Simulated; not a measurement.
Relaxation path of C2H3 (intended: SMILES [CH]=C) (all coordinates scaled by 1.25). Level of theory: r2SCAN/def2-TZVP, unrestricted.

SMILES: [CH]=C
```xyz
5

C      0.9642    -0.4776     0.0339
C     -0.5719    -0.0011    -0.0268
H      2.1791     0.0564     0.1022
H     -0.9754     1.3048    -0.0185
H     -1.5961    -0.8824    -0.0909
```
Charge 0, spin multiplicity 2.

Energy above the end point at the optimiser's evaluations (trial steps that it rejected included):

```
evaluation | kcal/mol
        1 | ############################## 93.35
        2 | ######### 26.98
        3 | ## 7.40
        4 |  0.89
        5 |  0.04
        6 |  0.01
        7 |  0.00
        8 |  0.00
```

Distances along the way (Å):

| evaluation | C1–C2 | C2–H4 | C2–H5 |
|---|---|---|---|
| 1 | 1.61 | 1.37 | 1.35 |
| 2 | 1.45 | 1.20 | 1.20 |
| 3 | 1.22 | 1.10 | 1.11 |
| 5 | 1.30 | 1.10 | 1.09 |
| 6 | 1.30 | 1.09 | 1.09 |
| 8 | 1.30 | 1.09 | 1.09 |

Outcome: the intended bonds are there; minimum (Cs). <S²> = 0.77.
